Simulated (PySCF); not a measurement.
**C5H6S (3-methylthiophene) at 6 levels**

Aim: a comparison of 6 runs (BHLYP/cc-pVDZ, CAM-B3LYP/cc-pVDZ, M06-2X/cc-pVDZ, M06-L/cc-pVDZ, PBE0/cc-pVDZ, wB97M-V/cc-pVDZ) of C5H6S (3-methylthiophene). The job is set up through a Python script.

Program for the calculation: PySCF 2.14.0.

1 further run of the same task is left out (set aside as unsound or not needed).

**1. The structure to begin with**

C5H6S has 12 atoms, charge 0, and is taken as a singlet. SMILES: `Cc1ccsc1`. Geometry: relaxed at PBE0-D4/def2-TZVP.

Bond lengths: C1–C2 1.493 Å, C2–C3 1.423 Å, C3–C4 1.362 Å, C4–S5 1.705 Å, C2–C6 1.366 Å, S5–C6 1.706 Å, C1–H7 1.091 Å, C1–H8 1.094 Å, C1–H9 1.094 Å, C3–H10 1.083 Å, C4–H11 1.079 Å, C6–H12 1.080 Å. Some angles: C1–C2–C3 124.0°, C1–C2–C6 124.7°, C3–C2–C6 111.2°, C2–C3–C4 113.2°, C3–C4–S5 111.4°, C4–S5–C6 92.0°, C2–C6–S5 112.3°, C2–C1–H7 111.3°, C2–C1–H8 111.2°, C2–C1–H9 111.2°.

**2. The energy at BHLYP/cc-pVDZ (run 1)**

calc.py

```python
from pyscf import gto, dft

mol = gto.Mole()
mol.atom = '''
C     -0.559360    -0.591360     1.528550
C     -0.158900     0.026180     0.229440
C      0.775370    -0.553790    -0.673670
C      0.977320     0.197620    -1.791100
S      0.036710     1.618980    -1.762770
C     -0.635610     1.213700    -0.247630
H     -1.290180     0.026330     2.051760
H     -1.001710    -1.579720     1.376020
H      0.304250    -0.721100     2.186730
H      1.276270    -1.496870    -0.493190
H      1.628230    -0.010670    -2.626420
H     -1.352420     1.870700     0.222270
'''
mol.charge = 0
mol.verbose = 3
mol.max_memory = 1860
mol.basis = 'cc-pvdz'
mol.build()

mf = dft.RKS(mol, xc='bhandhlyp')
mf.conv_tol = 1e-10
mf.grids.level = 5
mf.kernel()
if not mf.converged:
    mf = mf.newton().run(mf.mo_coeff, mf.mo_occ)

e_final = mf.e_tot
print('Final energy', e_final)
```

Run with:

```console
$ OMP_NUM_THREADS=1 python calc.py
```

Output:

```text
converged SCF energy = -592.206883555955
Final energy -592.2068835559554
```

It took 57 s on 1 thread of Intel Xeon at 2.70GHz, shared host; peak memory 0.66 GiB.

**3. The energy at CAM-B3LYP/cc-pVDZ (run 2)**

input.xyz

```xyz
12
C5H6S
C     -0.559360    -0.591360     1.528550
C     -0.158900     0.026180     0.229440
C      0.775370    -0.553790    -0.673670
C      0.977320     0.197620    -1.791100
S      0.036710     1.618980    -1.762770
C     -0.635610     1.213700    -0.247630
H     -1.290180     0.026330     2.051760
H     -1.001710    -1.579720     1.376020
H      0.304250    -0.721100     2.186730
H      1.276270    -1.496870    -0.493190
H      1.628230    -0.010670    -2.626420
H     -1.352420     1.870700     0.222270
```

run.py

```python
# Cc1ccsc1
from pyscf import gto, dft

mol = gto.Mole()
mol.atom = 'input.xyz'
mol.verbose = 3
mol.charge = 0
mol.basis = 'cc-pvdz'
mol.max_memory = 1860
mol.build()

mf = dft.RKS(mol, xc='cam-b3lyp')
mf.grids.level = 5
mf.conv_tol = 1e-10
mf.kernel()
if not mf.converged:
    mf = mf.newton().run(mf.mo_coeff, mf.mo_occ)

e_final = mf.e_tot
print('E(%s) = %.9f' % ('CAM-B3LYP', e_final))
```

Run with:

```console
$ OMP_NUM_THREADS=1 python run.py
```

Output:

```text
converged SCF energy = -592.221899198132
E(CAM-B3LYP) = -592.221899198
```

Run time: 92 s. Hardware: 1 thread of Intel Xeon at 2.70GHz, shared host; peak memory 0.66 GiB.

Runs 3 to 5 aren't shown in full; the table further down has their settings and results.

**4. The energy at wB97M-V/cc-pVDZ (run 6)**

mol.xyz

```xyz
12

C     -0.559360    -0.591360     1.528550
C     -0.158900     0.026180     0.229440
C      0.775370    -0.553790    -0.673670
C      0.977320     0.197620    -1.791100
S      0.036710     1.618980    -1.762770
C     -0.635610     1.213700    -0.247630
H     -1.290180     0.026330     2.051760
H     -1.001710    -1.579720     1.376020
H      0.304250    -0.721100     2.186730
H      1.276270    -1.496870    -0.493190
H      1.628230    -0.010670    -2.626420
H     -1.352420     1.870700     0.222270
```

run.py

```python
from pyscf import gto, dft

mol = gto.M(
    atom='mol.xyz',
    basis='cc-pvdz',
    charge=0,
    verbose=4,
    max_memory=1860,
)

myscf = dft.RKS(mol)
myscf.xc = 'wb97m-v'
myscf.conv_tol = 1e-10
myscf.grids.level = 5
myscf.nlcgrids.level = 1
myscf.kernel()
if not myscf.converged:
    myscf = myscf.newton().run(myscf.mo_coeff, myscf.mo_occ)

energy = myscf.e_tot
print('Final energy', energy)
```

Run with:

```console
$ OMP_NUM_THREADS=1 python run.py
```

Output:

```text
PySCF version 2.14.0

[... 94 lines left out ...]
converged SCF energy = -592.223298906014
Final energy -592.2232989060136
```

Wall time 5.4 min (1 thread of Intel Xeon at 2.70GHz, shared host); peak memory 0.72 GiB.

**5. All runs side by side**

```tsv
run	level	nlc grid	energy (Eh)	dipole moment (D)	HOMO energy (eV)	LUMO energy (eV)	wall time
1	BHLYP/cc-pVDZ	–	-592.206884	0.86	-7.40	1.07	57 s
2	CAM-B3LYP/cc-pVDZ	–	-592.221899	0.80	-7.76	1.18	92 s
3	M06-2X/cc-pVDZ	–	-592.231129	0.79	-7.65	0.89	87 s
4	M06-L/cc-pVDZ	–	-592.312245	0.95	-5.70	-0.77	86 s
5	PBE0/cc-pVDZ	–	-591.966607	0.86	-6.57	0.01	47 s
6	wB97M-V/cc-pVDZ	1	-592.223299	0.77	-8.67	2.13	5.4 min
```

**6. Outcome**

| quantity | value |
| --- | --- |
| run 6: total energy | -592.22330 Eh |
| run 6: dipole moment | 0.77 D |
| run 6: HOMO energy | -8.67 eV |
| run 6: LUMO energy | 2.13 eV |
| run 6: HOMO–LUMO gap | 10.80 eV |

The dipole moment (its size) runs from 0.77 D (wB97M-V/cc-pVDZ) to 0.95 D (M06-L/cc-pVDZ). The HOMO–LUMO gap runs from 4.94 eV (M06-L/cc-pVDZ) to 10.80 eV (wB97M-V/cc-pVDZ). Totals of different functionals can't be ranked against each other. All runs together took 12 min, the longest 5.4 min.
